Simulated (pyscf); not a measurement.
Thermochemistry of product channels of H₃C–Al(CH₃)–Cl + HF on the singlet surface, in kcal/mol, from CCSD(T)/def2-TZVPP + ΔMP2(QZVPP) energies (ideal gas, 1 atm, RRHO with modes under 100 cm⁻¹ raised to 100, one conformer, R ln 2 for chiral ones without a mode under 150 cm⁻¹). Structures and frequencies: ωB97X-D3(BJ)/def2-SVP in PySCF. MP2 and CC: frozen core, UHF for open shells. ΔMP2 is the change of the MP2 total energy from the triple- to the quadruple-zeta basis.

```json
[
 {"products": "H₃C–Al(CH₃)–F + HCl", "ΔE": "-4.7", "ΔH(298 K)": "-5.8", "ΔG(900 K)": "-6.0", "ΔG(1200 K)": "-6.0"},
 {"products": "CH₄ + H₃C–Al(F)–Cl", "ΔE": "-45.2", "ΔH(298 K)": "-44.2", "ΔG(900 K)": "-42.0", "ΔG(1200 K)": "-40.6"}
]
```

These are energies of the channels, which say nothing of barriers. The CCSD(T) − MP2 part came from the unnamed code, without density fitting, on the same reference.
